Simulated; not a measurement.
AlH₄N, SMILES [NH2][AlH2], an active-space calculation

Run with an electronic-structure code through its Python package.

Script `alh4n_cas.py`:
```python
# -*- coding: utf-8 -*-
'''Static correlation in AlH4N: natural occupations of an active space.'''

import dft

molecule = (
    dft.Crystal.molecule()
    .atom('N', (-0.2053, -1.1553, -0.0852))
    .atom('Al', (-0.0833, 0.7894, -0.1257))
    .atom('H', (0.6225, -1.5004, -0.4444))
    .atom('H', (-0.2838, -1.3792, 0.9003))
    .atom('H', (0.1724, 1.5433, -1.5255))
    .atom('H', (-0.1804, 1.6383, 1.2343))
)

model = (
    molecule.calculation()
    .basis(gaussian='cc-pVDZ')  # atom-centred Gaussian functions
    .correlation(active_electrons=4, active_orbitals=4)
)
for method in ['sc_nevpt2']:
    summary = (model if method is None else model.correlation(method)).run(threads=1).report
    space = summary['configurations']
    state = space['states'][0]
    print(method or 'casscf', f'total {summary["free_energy_ev"] / 27.211386246:.6f} Ha, active-space state {state["energy"]["hartree"]:.6f} Ha, mean field {summary["reference_energy_ev"] / 27.211386246:.6f} Ha')
    print('  determinants', state['n_determinants'], ' natural occupations', [round(n, 3) for n in space['natural_occupations']])
```

```console
$ python alh4n_cas.py
RunWarning: the results are in doubt because another end's mean lies 0.016 eV lower, and its corrected mean 0.002 eV higher
sc_nevpt2 total -298.937234 Ha, active-space state -298.738698 Ha, mean field -298.695545 Ha
  determinants 36  natural occupations [1.979, 1.975, 0.025, 0.021]
```
(Warnings from the package without file and line.)

Notes:
- Total energies depend on the basis set; only differences at equal settings carry meaning.
- The geometry is a force-field or estimated start, not a minimum of this method, and the basis set is short of its limit. The active space starts as a window about the frontier orbitals and is then optimised, not chosen by chemistry.
- A lower CASSCF solution was found and passed over, so the printed active-space state isn't the lowest.

(Lines on the test bed's own set-up are left out of the output.)

Run times: of two timed runs behind this (inputs of 6 atoms), the shorter took 1.9 s of wall time and the longer 2.3 s, on one thread of Arm Neoverse V1. The hosts were shared, so the times are rough. The program was a development build.
